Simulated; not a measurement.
Debugging a single point from an input written key by key of C4H7, SMILES CC1[CH]C1 (the Python package of the program (0.2.0)).

`c4h7.yaml`
```yaml
crystal:
  periodic: [false, false, false]
  atoms:
    - { symbol: C, position_ang: [1.2712, -0.2052, -0.1824] }
    - { symbol: C, position_ang: [0.0054, -0.0066, 0.6537] }
    - { symbol: C, position_ang: [-1.2152, -0.8016, 0.2081] }
    - { symbol: C, position_ang: [-1.1376, 0.6974, -0.0514] }
    - { symbol: H, position_ang: [1.0521, -0.3424, -1.2635] }
    - { symbol: H, position_ang: [1.9268, 0.6824, -0.0646] }
    - { symbol: H, position_ang: [1.8146, -1.0995, 0.1869] }
    - { symbol: H, position_ang: [0.0786, 0.1772, 1.7462] }
    - { symbol: H, position_ang: [-1.0275, -1.3602, -0.7343] }
    - { symbol: H, position_ang: [-0.976, 0.9662, -1.1178] }
magnetization:
  spin_polarized: true
  initial_magnetization: 1
basis:
  gaussian: { orbitals: def2-SVP }
correlation:
  method: mp2
output:
  forces: true
```

Script `c4h7.py`:
```python
# -*- coding: utf-8 -*-
"""C4H7 through the session interface."""

import dft as az
import numpy as np

session = az.Session.from_deck("c4h7.yaml")
rep = session.plan(threads=1).execute().report

print("reference energy %16.6f eV" % rep["reference_energy_ev"])
print("total energy     %16.6f eV" % rep["free_energy_ev"])
print("occupied orbitals outside the frozen core (up, down):", rep["n_occupied"], " frozen:", rep["n_frozen"], " virtual:", rep["n_virtual"])
symbols = ["C", "C", "C", "C", "H", "H", "H", "H", "H", "H"]
parts = rep["correlation"]
for name in ("random_phase", "coupled_cluster", "perturbative"):
    if name in parts:
        print(f"{name:16s} {parts[name]['energy']['hartree']:12.7f} Ha")
if "second_order" in parts:
    pair = parts["second_order"]
    print(f"MP2 same spin {pair['same_spin']['hartree']:.7f} Ha, opposite spin {pair['opposite_spin']['hartree']:.7f} Ha")

print("forces (eV/A)")
for symbol, f in zip(symbols, rep["forces_ev_ang"]):
    print(f"  {symbol:2s} {f[0]:9.4f} {f[1]:9.4f} {f[2]:9.4f}")
charges = rep["charge_distribution"]
dipole = np.array(charges["dipole_moment_e_ang"]) * 4.803205
print("dipole (D): {:.3f} {:.3f} {:.3f}, length {:.3f}".format(*dipole, np.linalg.norm(dipole)))
print("atom  Mulliken   Lowdin")
for symbol, m, l in zip(symbols, charges["mulliken_charges_e"], charges["lowdin_charges_e"]):
    print(f"{symbol:4s} {m:9.3f} {l:8.3f}")
```

Running `python c4h7.py` prints:
```text
Traceback (most recent call last):
  File "c4h7.py", line 7, in <module>
    session = az.Session.from_deck("c4h7.yaml")
dft.GaussianBasisError: a molecule whose nuclei and cores have a total charge of 30 cannot have a net charge of 0 together with 1 unpaired electrons
```

Why does it end like this?

The fault: an atom is missing. The correction:

```diff
--- before
+++ after
@@ -12,3 +12,3 @@
 print("occupied orbitals outside the frozen core (up, down):", rep["n_occupied"], " frozen:", rep["n_frozen"], " virtual:", rep["n_virtual"])
-symbols = ["C", "C", "C", "C", "H", "H", "H", "H", "H", "H"]
+symbols = ["C", "C", "C", "C", "H", "H", "H", "H", "H", "H", "H"]
 parts = rep["correlation"]
--- c4h7.yaml
+++ c4h7.yaml
@@ -13,0 +14 @@
+    - { symbol: H, position_ang: [-1.7923, 1.2921, 0.619] }
```

The mended script runs so:

Running `python c4h7.py` prints:
```text
reference energy     -4226.577137 eV
total energy         -4241.199736 eV
occupied orbitals outside the frozen core (up, down): [12, 11]  frozen: 4  virtual: [75, 76]
MP2 same spin -0.1249155 Ha, opposite spin -0.4124551 Ha
forces (eV/A)
  C     0.1993   -0.0557    0.9718
  C    -0.7077   -0.7642   -0.5376
  C     1.8843    1.6105   -1.5832
  C    -0.8767   -0.8134    0.7931
  H    -0.0853    0.0717    0.5051
  H    -0.0744   -0.2890   -0.1495
  H     0.0125    0.2734   -0.2578
  H     0.2920    0.0573   -0.5981
  H    -0.6549   -0.5885    0.8442
  H    -0.3773    0.3198    0.7496
  H     0.3881    0.1780   -0.7377
dipole (D): 0.681 0.451 -0.355, length 0.890
atom  Mulliken   Lowdin
C       -0.009    0.045
C       -0.232   -0.119
C       -0.054    0.010
C       -0.106   -0.042
H        0.033    0.007
H        0.049    0.009
H        0.050    0.009
H        0.072    0.029
H        0.055    0.005
H        0.066    0.019
H        0.077    0.027
```

Caveats:
- Total energies depend on the basis set; only differences at equal settings carry meaning.
- The geometry is a force-field or estimated start, not a minimum of this method, and the basis set is short of its limit.
- The species is open-shell (spin multiplicity 2).
- The Löwdin charges here are taken after orthogonalising the functions within each atom; they differ from plain Löwdin charges, and their signs can be unphysical.
- Run time: 15 s on 1 thread of AMD EPYC (Zen 3) (shared host), peak memory 0.3 GiB.

(A comment or docstring line of the script was reworded after the run, the code is as it ran; lines on the test bed's own set-up are left out of the output.)
